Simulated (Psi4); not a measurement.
# [HO2]− (hydroperoxide(1-)): B2PLYP/def2-TZVPPD (density fitting for correlation), part 2 of 2

Psi4 1.11.

### Step 3. The distorted shape

File calc.py:

```python
import psi4

psi4.set_memory('1600 MB')
psi4.set_num_threads(1)
psi4.set_output_file('output.dat', False)

molecule = psi4.geometry("""
-1 1
O     -0.392411     1.467044    -0.050853
O     -0.242260    -0.445880    -0.180750
H      0.600030    -0.579720     0.261570
symmetry c1
no_reorient
no_com
""")

options = {'basis': 'def2-TZVPPD', 'reference': 'rks', 'puream': True, 'e_convergence': 1e-09, 'd_convergence': 1e-08, 'scf_type': 'pk', 'dft_radial_points': 99, 'dft_spherical_points': 590, 'num_frozen_docc': 2}
psi4.set_options(options)

e_tot = psi4.energy('b2plyp')
print(f'total energy {e_tot:.8f} hartree = {e_tot * 27.211386:.5f} eV')
for k, v in sorted(psi4.core.scalar_variables().items()):
    print(f'{k:45s} {v:18.10f}')
```

The run is started by

```
$ python calc.py
```

output.dat:

```text
Psi4 1.11 release

   => Loading Basis Set <=

    Name: DEF2-TZVPPD
    Role: ORBITAL
    Keyword: BASIS

         ---------------------------------------------------------
                                   SCF
                              RKS Reference
                        1 Threads,   1525 MiB Core
         ---------------------------------------------------------

  ==> Geometry <==

    Molecular point group: c1
    Full point group: C1

    Geometry (in Angstrom), charge = -1, multiplicity = 1:

       Center              X                  Y                   Z               Mass
    ------------   -----------------  -----------------  -----------------  -----------------
         O           -0.392411000000     1.467044000000    -0.050853000000    15.994914619570
         O           -0.242260000000    -0.445880000000    -0.180750000000    15.994914619570
         H            0.600030000000    -0.579720000000     0.261570000000     1.007825032230

  Running in c1 symmetry.

  Rotational constants: A =      6.27536  B =      0.42511  C =      0.39814 [cm^-1]
  Rotational constants: A = 188130.53217  B =  12744.60959  C =  11936.02236 [MHz]
  Nuclear repulsion =   23.860121011768914

  Charge       = -1
  Multiplicity = 1
  Electrons    = 18
  Nalpha       = 9
  Nbeta        = 9

  ==> Algorithm <==

  SCF Algorithm Type is PK.
  DIIS enabled.
  MOM disabled.
  Fractional occupation disabled.
  Guess Type is SAD.
  Energy threshold   = 1.00e-09
  Density threshold  = 1.00e-08
  Integral threshold = 1.00e-12

  ==> Primary Basis <==

  Basis Set: DEF2-TZVPPD
    Blend: DEF2-TZVPPD
    Number of shells: 35
    Number of basis functions: 97
    Number of Cartesian functions: 110
    Spherical Harmonics?: true
    Max angular momentum: 3

  ==> DFT Potential <==

   => LibXC <=

    Version 7.1.2

   => Composite Functional: B2PLYP <=

    B2PLYP Double Hybrid Exchange-Correlation Functional

    Deriv               =              1
    GGA                 =           TRUE
    Meta                =          FALSE

    Exchange Hybrid     =           TRUE
    MP2 Hybrid          =           TRUE

   => Exchange Functionals <=

    0.4700     XC_GGA_X_B88

   => Exact (HF) Exchange <=

    0.5300               HF

   => Correlation Functionals <=

    0.7300     XC_GGA_C_LYP

   => MP2 Correlation <=

    0.2700       MP2

   => LibXC Density Thresholds  <==

    XC_GGA_C_LYP:  1.00E-14
    XC_GGA_X_B88:  1.00E-15

   => Molecular Quadrature <=

    Radial Scheme          =       TREUTLER
    Pruning Scheme         =           NONE
    Nuclear Scheme         =       TREUTLER

    Blocking Scheme        =         OCTREE
    BS radius alpha        =              1
    Pruning alpha          =              1
    Radial Points          =             99
    Spherical Points       =            590
    Total Points           =         172143
    Total Blocks           =           1315
    Max Points             =            256
    Max Functions          =             96
    Weights Tolerance      =       1.00E-15

  ==> Integral Setup <==

  Using in-core PK algorithm.
   Calculation information:
      Number of atoms:                   3
      Number of AO shells:              35
      Number of primitives:             55
      Number of atomic orbitals:       110
      Number of basis functions:        97

      Integral cutoff                 1.00e-12
      Number of threads:                 1

  Performing in-core PK
  Using 22595762 doubles for integral storage.
  We computed 194912 shell quartets total.
  Whereas there are 198765 unique shell quartets.

  ==> DiskJK: Disk-Based J/K Matrices <==

    J tasked:                  Yes
    K tasked:                  Yes
    wK tasked:                  No
    Memory [MiB]:              704
    Schwarz Cutoff:          1E-12

  Cached 100.0% of DFT collocation blocks in 0.430 [GiB].

  Minimum eigenvalue in the overlap matrix is 7.4808603993E-04.
  Reciprocal condition number of the overlap matrix is 1.2183295441E-04.
    Using symmetric orthogonalization.

  ==> Pre-Iterations <==

  SCF Guess: Superposition of Atomic Densities via on-the-fly atomic UHF (no occupation information).

   -------------------------
    Irrep   Nso     Nmo
   -------------------------
     A         97      97
   -------------------------
    Total      97      97
   -------------------------

  ==> Iterations <==

                        Total Energy        Delta E     RMS |[F,P]|

   @RKS iter SAD:  -149.58497164641742   -1.49585e+02   0.00000e+00
   @RKS iter   1:  -150.56452964180755   -9.79558e-01   5.80160e-03 DIIS/ADIIS
   @RKS iter   2:  -150.51171466438865    5.28150e-02   7.28055e-03 DIIS/ADIIS
   @RKS iter   3:  -150.70701066571286   -1.95296e-01   3.39157e-04 DIIS/ADIIS
   @RKS iter   4:  -150.70693729623954    7.33695e-05   4.51338e-04 DIIS/ADIIS
   @RKS iter   5:  -150.70765525278631   -7.17957e-04   7.99589e-05 DIIS
   @RKS iter   6:  -150.70770294141008   -4.76886e-05   2.69888e-05 DIIS
   @RKS iter   7:  -150.70770977924786   -6.83784e-06   7.13478e-06 DIIS
   @RKS iter   8:  -150.70771022622864   -4.46981e-07   6.23833e-07 DIIS
   @RKS iter   9:  -150.70771023257993   -6.35129e-09   2.19498e-07 DIIS
   @RKS iter  10:  -150.70771023359521   -1.01528e-09   1.02028e-07 DIIS
   @RKS iter  11:  -150.70771023407761   -4.82402e-10   6.42021e-08 DIIS
   @RKS iter  12:  -150.70771023441566   -3.38048e-10   2.35065e-08 DIIS
   @RKS iter  13:  -150.70771023445678   -4.11262e-11   3.84906e-09 DIIS
  Energy and wave function converged.

  ==> Post-Iterations <==

   Electrons on quadrature grid:
      Ntotal   =   17.9999999777 ; deviation = -2.231e-08

    Orbital Energies [Eh]
    ---------------------

    Doubly Occupied:

       1A    -19.493199     2A    -19.487474     3A     -0.842565
       4A     -0.714593     5A     -0.264738     6A     -0.143044
       7A     -0.130743     8A     -0.095583     9A     -0.081411

    Virtual:

      10A      0.183338    11A      0.217337    12A      0.247062
      13A      0.263412    14A      0.273868    15A      0.294314
      16A      0.299901    17A      0.311480    18A      0.403849
      19A      0.416176    20A      0.456921    21A      0.464292
      22A      0.503029    23A      0.647730    24A      0.661434
      25A      0.666254    26A      0.694805    27A      0.705990
      28A      0.736239    29A      0.751492    30A      0.770744
      31A      0.787173    32A      0.828633    33A      0.916107
      34A      0.951224    35A      0.958555    36A      1.071410
      37A      1.075794    38A      1.098483    39A      1.154572
      40A      1.199804    41A      1.308078    42A      1.412903
      43A      1.477709    44A      1.621821    45A      1.919323
      46A      1.986232    47A      2.095987    48A      2.113722
      49A      2.122914    50A      2.219957    51A      2.255309
      52A      2.310272    53A      2.491139    54A      2.580214
      55A      2.964618    56A      3.048675    57A      3.094684
      58A      3.132499    59A      3.177999    60A      3.371679
      61A      3.409283    62A      3.606842    63A      3.654166
      64A      3.765412    65A      3.816325    66A      4.175376
      67A      4.251483    68A      4.393713    69A      4.446814
      70A      4.641371    71A      5.370148    72A      5.504057
      73A      5.579447    74A      5.596819    75A      5.601466
      76A      5.615478    77A      5.628206    78A      5.635481
      79A      5.697567    80A      5.800172    81A      5.859055
      82A      5.897202    83A      6.761434    84A      6.818146
      85A      6.839096    86A      6.856429    87A      6.861233
      88A      6.914224    89A      6.952032    90A      6.995821
      91A      7.119818    92A      7.169628    93A      7.373101
      94A      7.704699    95A      7.951193    96A     44.110231
      97A     44.532117

    Final Occupation by Irrep:
              A
    DOCC [     9 ]
    NA   [     9 ]
    NB   [     9 ]

  @RKS Final Energy:  -150.70771023445678

   => Energetics <=

    Nuclear Repulsion Energy =             23.8601210117689142
    One-Electron Energy =                -260.5660401742416070
    Two-Electron Energy =                  94.4185061984697143
    DFT Exchange-Correlation Energy =      -8.4202972704538208
    Empirical Dispersion Energy =           0.0000000000000000
    VV10 Nonlocal Energy =                  0.0000000000000000
    Total Energy =                       -150.7077102344568118

Computation Completed

Properties will be evaluated at   0.000000,   0.000000,   0.000000 [a0]

Properties computed using the SCF density matrix

 Multipole Moments:

 ------------------------------------------------------------------------------------
     Multipole            Electronic (a.u.)      Nuclear  (a.u.)        Total (a.u.)
 ------------------------------------------------------------------------------------

 L = 1.  Multiply by 2.5417464519 to convert [e a0] to [Debye]
 Dipole X            :          9.5126804           -8.4609426            1.0517379
 Dipole Y            :        -15.6011692           14.3422503           -1.2589189
 Dipole Z            :          3.4387058           -3.0070343            0.4316715
 Magnitude           :                                                    1.6962811

 ------------------------------------------------------------------------------------

	total time  =          7 seconds =       0.12 minutes

   => Loading Basis Set <=

    Name: (DEF2-TZVPPD AUX)
    Role: RIFIT
    Keyword: DF_BASIS_MP2

	 --------------------------------------------------------
	                          DF-MP2
	      2nd-Order Density-Fitted Moller-Plesset Theory
	              RMP2 Wavefunction,   1 Threads

	 --------------------------------------------------------

   => Auxiliary Basis Set <=

  Basis Set: (DEF2-TZVPPD AUX)
    Blend: DEF2-TZVPPD-RI
    Number of shells: 65
    Number of basis functions: 223
    Number of Cartesian functions: 275
    Spherical Harmonics?: true
    Max angular momentum: 4

	 --------------------------------------------------------
	                 NBF =    97, NAUX =   223
	 --------------------------------------------------------
	   CLASS    FOCC     OCC    AOCC    AVIR     VIR    FVIR
	   PAIRS       2       9       7      88      88       0
	 --------------------------------------------------------

	-----------------------------------------------------------
	 ==================> DF-MP2 Energies <====================
	-----------------------------------------------------------
	 Reference Energy          =    -150.7077102344567834 [Eh]
	 Singles Energy            =      -0.0000000000000000 [Eh]
	 Same-Spin Energy          =      -0.1621351936148646 [Eh]
	 Opposite-Spin Energy      =      -0.4907862389390093 [Eh]
	 Correlation Energy        =      -0.6529214325538739 [Eh]
	 Total Energy              =    -151.3606316670106651 [Eh]
	-----------------------------------------------------------
	 ================> DF-SCS-MP2 Energies <==================
	-----------------------------------------------------------
	 SCS Same-Spin Scale       =       0.3333333333333333 [-]
	 SCS Opposite-Spin Scale   =       1.2000000000000000 [-]
	 SCS Same-Spin Energy      =      -0.0540450645382882 [Eh]
	 SCS Opposite-Spin Energy  =      -0.5889434867268112 [Eh]
	 SCS Correlation Energy    =      -0.6429885512650994 [Eh]
	 SCS Total Energy          =    -151.3506987857218746 [Eh]
	-----------------------------------------------------------

    B2PLYP Energy Summary
    ---------------------
    DFT Reference Energy                  =  -150.7077102344567834
    Scaled MP2 Correlation                =    -0.1762887867895460
    @Final double-hybrid DFT total energy =  -150.8839990212463249

	total time  =          0 seconds =       0.00 minutes
```

On the terminal:

```text
total energy -150.88399902 hartree = -4105.76274 eV
B2PLYP DOUBLE-HYBRID CORRECTION ENERGY             -0.1762887868
B2PLYP TOTAL ENERGY                              -150.8839990212
CURRENT ENERGY                                   -150.8839990212
CURRENT REFERENCE ENERGY                         -150.7077102345
DD SOLVATION ENERGY                                 0.0000000000
DFT FUNCTIONAL TOTAL ENERGY                      -150.7077102345
DFT TOTAL ENERGY                                 -150.8839990212
DFT VV10 ENERGY                                     0.0000000000
DFT XC ENERGY                                      -8.4202972705
DOUBLE-HYBRID CORRECTION ENERGY                    -0.1762887868
GRID ELECTRONS ALPHA                                8.9999999888
GRID ELECTRONS BETA                                 8.9999999888
GRID ELECTRONS TOTAL                               17.9999999777
NUCLEAR REPULSION ENERGY                           23.8601210118
ONE-ELECTRON ENERGY                              -260.5660401742
PCM POLARIZATION ENERGY                             0.0000000000
PE ENERGY                                           0.0000000000
SCF ITERATION ENERGY                             -150.7077102345
SCF ITERATIONS                                     13.0000000000
SCF TOTAL ENERGY                                 -150.7077102345
TWO-ELECTRON ENERGY                                94.4185061985
XC GRID RADIAL POINTS                              99.0000000000
XC GRID SPHERICAL POINTS                          590.0000000000
XC GRID TOTAL POINTS                           172143.0000000000
```

It took 7.5 s on 1 thread of Intel Xeon Platinum 8488C (Sapphire Rapids), shared host; peak memory 0.82 GiB.

### Step 4. What came out

The summary covers parts 1 to 2.

At B2PLYP/def2-TZVPPD (density fitting for correlation), 2 core orbitals frozen:

| quantity | value |
| --- | --- |
| first shape: total energy | -150.91620 Eh |
| first shape: HOMO energy (SCF part's orbitals) | -0.28 eV |
| first shape: LUMO energy (SCF part's orbitals) | 5.41 eV |
| first shape: HOMO–LUMO gap (to an unbound level, set by the basis) | 5.69 eV |
| distorted shape: total energy | -150.88400 Eh |
| distorted shape: HOMO energy (SCF part's orbitals) | -2.22 eV |
| distorted shape: LUMO energy (SCF part's orbitals) | 4.99 eV |
| distorted shape: HOMO–LUMO gap (to an unbound level, set by the basis) | 7.20 eV |
| energy change with the O1–O2 bond stretched from 1.479 to 1.923 Å | 0.876 eV |

With the O1–O2 bond stretched from 1.479 to 1.923 Å the energy rises by 0.88 eV (20.2 kcal/mol). The first shape isn't relaxed at this level, so the change isn't measured from a minimum.
